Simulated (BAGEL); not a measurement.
# HNC (hydrogen isocyanide): HF/6-31G(d) (density fitting with qzvpp-jkfit, spherical functions)

What is the vertical electron affinity of HNC (hydrogen isocyanide) at HF/6-31G* (density fitting with qzvpp-jkfit, spherical functions)? 

The results are computed with BAGEL 1.2.2.

21 further runs of the same task are left out: 21 set aside as unsound or not needed.

## 1. The system as given

The species is HNC (3 atoms), meant as a singlet with charge 0. SMILES: `[C-]#[NH+]`. Geometry: relaxed at GFN2-xTB.

Bond lengths: C1–N2 1.158 Å, N2–H3 0.998 Å. Angles: C1–N2–H3 180.0°.

## 2. A single-point energy at HF/6-31G(d) (density fitting with qzvpp-jkfit, spherical functions)

Contents of hf.json:

```json
{ "bagel": [

{
  "title": "molecule",
  "basis": "6-31gs.json",
  "df_basis": "qzvpp-jkfit",
  "angstrom": true,
  "geometry": [
    { "atom": "C", "xyz": [   -0.621730,    0.881050,   -0.240870 ] },
    { "atom": "N", "xyz": [    0.030280,   -0.042450,    0.011770 ] },
    { "atom": "H", "xyz": [    0.591450,   -0.838600,    0.229100 ] }
  ]
},
{ "title": "hf" },
{ "title": "print", "file": "orbitals.molden", "orbitals": true }

]}
```

The basis set 6-31G* is read from a file made from the Basis Set Exchange's data (not shown).

Launch:

```console
BAGEL_NUM_THREADS=1 BAGEL hf.json > hf.out
```

The program printed:

```text
* using 1 threads per process

  ===============================================================
  ===============================================================

  *** Geometry ***

  { "atom" : "C", "xyz" : [     -1.174899,      1.664943,     -0.455178 ] },
  { "atom" : "N", "xyz" : [      0.057221,     -0.080219,      0.022242 ] },
  { "atom" : "H", "xyz" : [      1.117679,     -1.584724,      0.432936 ] },

  Number of auxiliary basis functions:      170

  Since a DF basis is specified, we compute 2- and 3-index integrals:
    o Being stored without compression. Storage requirement is 0.001 GB

  Number of basis functions:       30
  Number of electrons      :       14

    * METHOD: MOLECULE                             0.02

  *** RHF ***

  === Nuclear Repulsion ===
    24.3710962191

      * DIIS with orbital gradients will be used.

  === RHF iteration (6-31gs.json) ===
      0        -92.77816967          0.03352912           0.00
      1        -92.82668809          0.02218111           0.00
      2        -92.85323103          0.00353884           0.00
      3        -92.85412231          0.00082791           0.00
      4        -92.85419117          0.00012692           0.00
      5        -92.85419388          0.00002427           0.00
      6        -92.85419395          0.00000459           0.00
      7        -92.85419395          0.00000075           0.00
      8        -92.85419395          0.00000017           0.00
      9        -92.85419395          0.00000003           0.00
     10        -92.85419395          0.00000001           0.00
    * SCF iteration converged.

    * Permanent dipole moment:
           (   -0.630071,     0.893602,    -0.244039) a.u.

    * METHOD: HF                                   0.05

    * METHOD: PRINT                                0.00

  ===============================================================
```

Wall time 0.2 s (1 thread of Arm Neoverse V1, shared host).

## 3. The doublet anion, same level

Contents of job.json:

```json
{ "bagel": [

{
  "title": "molecule",
  "basis": "6-31gs.json",
  "df_basis": "qzvpp-jkfit",
  "angstrom": true,
  "geometry": [
    { "atom": "C", "xyz": [      -0.621730,       0.881050,      -0.240870 ] },
    { "atom": "N", "xyz": [       0.030280,      -0.042450,       0.011770 ] },
    { "atom": "H", "xyz": [       0.591450,      -0.838600,       0.229100 ] }
  ]
},

{
  "title": "uhf",
  "charge": -1,
  "nopen": 1
},

{
  "title": "print",
  "file": "orbitals.molden",
  "orbitals": true
}

]}
```

The basis set 6-31G* is read from a file made from the Basis Set Exchange's data (not shown).

Launch:

```console
BAGEL_NUM_THREADS=1 BAGEL job.json > job.out
```

The program printed:

```text
* using 1 threads per process

  ===============================================================
  ===============================================================

  *** Geometry ***

  { "atom" : "C", "xyz" : [     -1.174899,      1.664943,     -0.455178 ] },
  { "atom" : "N", "xyz" : [      0.057221,     -0.080219,      0.022242 ] },
  { "atom" : "H", "xyz" : [      1.117679,     -1.584724,      0.432936 ] },

  Number of auxiliary basis functions:      170

  Since a DF basis is specified, we compute 2- and 3-index integrals:
    o Being stored without compression. Storage requirement is 0.001 GB

  Number of basis functions:       30
  Number of electrons      :       14

    * METHOD: MOLECULE                             0.02

  *** Open-shell HF ***

  === Nuclear Repulsion ===
    24.3710962191

      * DIIS with orbital gradients will be used.

  === UHF iteration (6-31gs.json) ===
      0        -92.52168500          0.08801235           0.00
      1        -92.64266692          0.04695373           0.00
      2        -92.66752200          0.02610749           0.00
      3        -92.67855070          0.00234889           0.00
      4        -92.67872388          0.00084547           0.00
      5        -92.67876908          0.00022509           0.00
      6        -92.67877945          0.00008323           0.00
      7        -92.67878172          0.00003633           0.00
      8        -92.67878266          0.00000608           0.00
      9        -92.67878283          0.00000248           0.00
     10        -92.67878290          0.00000148           0.00
     11        -92.67878295          0.00000103           0.00
     12        -92.67878301          0.00000042           0.00
     13        -92.67878301          0.00000021           0.00
     14        -92.67878301          0.00000014           0.00
     15        -92.67878301          0.00000010           0.00
     16        -92.67878301          0.00000007           0.00
     17        -92.67878301          0.00000005           0.00
     18        -92.67878301          0.00000001           0.00
     19        -92.67878301          0.00000001           0.00
    * SCF iteration converged.

    * S^2 (UHF) is 0.7574

    * Permanent dipole moment:
           (   -0.937901,     1.329453,    -0.363330) a.u.

    * METHOD: UHF                                  0.09

    * METHOD: PRINT                                0.00

  ===============================================================
```

Run time: 0.24 s. Hardware: 1 thread of Arm Neoverse V1, shared host.

## 4. Summary of results

Level: HF/6-31G* (density fitting with qzvpp-jkfit, spherical functions).

| quantity | value |
| --- | --- |
| singlet HNC: total energy | -92.85419 Eh |
| singlet HNC: dipole moment | 2.85 D |
| singlet HNC: HOMO energy | -13.02 eV |
| singlet HNC: LUMO energy | 5.66 eV |
| singlet HNC: HOMO–LUMO gap | 18.68 eV |
| doublet anion: total energy | -92.67878 Eh |
| doublet anion: ⟨S²⟩ | 0.757 |
| vertical electron affinity (to the doublet anion) | -4.773 eV |

**Reading.** The anion lies 4.77 eV (110 kcal/mol) above the neutral: the electron isn't bound at this level, and such a value depends on the basis. Without diffuse functions anions come out too high. Hartree–Fock misses the correlation that binds many anions.
